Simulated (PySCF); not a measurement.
**Question.** Give a PBE0-D3(BJ)/def2-TZVP geometry of InChI=1S/C4H10S/c1-2-3-4-5/h5H,2-4H2,1H3.

**Answer.** 
```
atom  x, y, z in Å
C1    -1.9498    0.7265    0.8819
C2    -1.0552   -0.0551   -0.0645
C3     0.4164    0.0371    0.3097
C4     1.3058   -0.7523   -0.6305
S5     3.0633   -0.7341   -0.1933
H6    -1.8605    0.3527    1.9054
H7    -3.0001    0.6550    0.5915
H8    -1.6790    1.7858    0.8940
H9    -1.1931    0.3105   -1.0885
H10   -1.3596   -1.1079   -0.0746
H11    0.7292    1.0877    0.3066
H12    0.5670   -0.3222    1.3328
H13    1.1890   -0.4122   -1.6620
H14    1.0350   -1.8117   -0.6142
H15    3.2536    0.5850   -0.3564
```

Orientation and origin are arbitrary. Atoms count from 1 in this order. The 5 heavy atoms lie in one plane (0.015 Å rms).

Bonds between heavy atoms (Å): C1–C2 1.519, C2–C3 1.521, C3–C4 1.516, C4–S5 1.811.

Method: PBE0-D3(BJ)/def2-TZVP geometry optimisation, gas phase in PySCF.

Stationary, but not proved a minimum. The numbers are those of one conformer (C1–C2–C3–C4 180°, C2–C3–C4–S5 -178°, C3–C4–S5–H -64°).

The PBE0-D3(BJ)/def2-TZVP geometry optimisation behind this (15 atoms in its input) took 2 min of wall time on one thread of Arm Neoverse V1, with a peak memory of 1 GiB. The host was shared, so the time is rough.
